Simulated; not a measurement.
Input file:

```yaml
crystal:
  periodic: [false, false, false]
  atoms:
    - {symbol: B, position_ang: [0.000000, 0.000000, 0.000000]}
    - {symbol: Cl, position_ang: [0.000000, 0.000000, 1.596400]}
basis:
  gaussian: {orbitals: "6-31G*"}
total_charge: 1
magnetization: {spin_polarized: false, initial_magnetization: 3}
hamiltonian: {xc: pbe0}
correlation: {method: fic_mrcisd_q, electrons: outside_noble_gas, active_space: {window: {electrons: 5, orbitals: 5}}}
```

```sh
$ dft run in.yaml --threads 1 --pin off --events-out ev --progress --plain --max-ram 2393MiB
```

Q: One thing in this input was set wrong on purpose, beside settings that are merely unusual. What is the gravest fault, and what does the program do?

A: Active space on a functional. How the run ends: refused.
```
Error: invalid value for `correlation.active_space`: it starts from restricted Hartree–Fock orbitals; set hamiltonian.xc: hf without magnetization.spin_polarized
```

Time and hardware: the calculation behind this (2 atoms in its input) lasted 0.03 s of wall time on one thread of Arm Neoverse V2. The host was shared, and the program was a development build.
